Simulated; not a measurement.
## Redistribution: C3H5F3 + C2H3F3 → C3H6F2 + C2H2F4

Species: C3H5F3 `CC(F)C(F)F`, singlet; C2H3F3 (1,1,2-trifluoroethane) `FCC(F)F`, singlet; C3H6F2 `CC(F)CF`, singlet; C2H2F4 (1,1,2,2-tetrafluoroethane) `FC(F)C(F)F`, singlet. The partners trade F for H; both sit on C, so the bond types are kept.

Shapes, held fixed at every level: PBE0-D4/def2-TZVP. Flexible molecules stand in one conformer, not always the lowest. Programs: an electronic-structure code. The zero-point and thermal change to 298 K, harmonic and unscaled (PBE0-D4/def2-TZVP), is -0.4 kJ/mol.

(1) Estimate ΔH(298 K) of this reaction.

Results:

(1) The highest level, CCSD(T)/CBS estimate, gives ΔH(298 K) = +14.9 kJ/mol; the levels span +13.9 to +21.1. The column of differences is taken from that level and isn't an error. No measured value is set beside it here. The CBS estimate extrapolates MP2 from def2-TZVPP and def2-QZVPP and adds CCSD(T) − MP2 in the triple-zeta set, cores frozen. Core time is wall time times threads, on shared x86 and Arm servers, and rough.

```tsv
level	kind	ΔH(298 K) (kJ/mol)	less CCSD(T)/CBS estimate	core time (sum over the molecules)
HF/def2-SVP	Hartree–Fock	+21.1	+6.2	–
r2SCAN-D4/def2-TZVPP	meta-GGA	+13.9	-1.0	48 s
B3LYP-D4/def2-TZVPP	global hybrid	+14.4	-0.5	41 s
BHLYP-D4/def2-TZVPP	global hybrid	+15.3	+0.4	27 s
MP2/def2-TZVPP	perturbation theory	+14.6	-0.3	–
CCSD(T)/def2-TZVPP	coupled cluster or CI	+14.7	-0.2	32 min
CCSD(T)/CBS estimate	coupled cluster or CI	+14.9	0.0	36 min
```

Run times: 24 of the runs behind this (inputs of 8 to 11 atoms) took 1.4 s to 6 min of wall time each (median 4.4 s), on 2 to 4 threads of Arm Neoverse V1 or Arm Neoverse V2 (where recorded). Of these: BHLYP-D4/def2-TZVPP single point (4 runs), 1.4 to 3.6 s each; CCSD(T)/def2-TZVPP single point (4 runs), 28 s to 6 min each. Each time covers all that its run computed. Some hosts were shared, so the times are rough. The program was a development build.
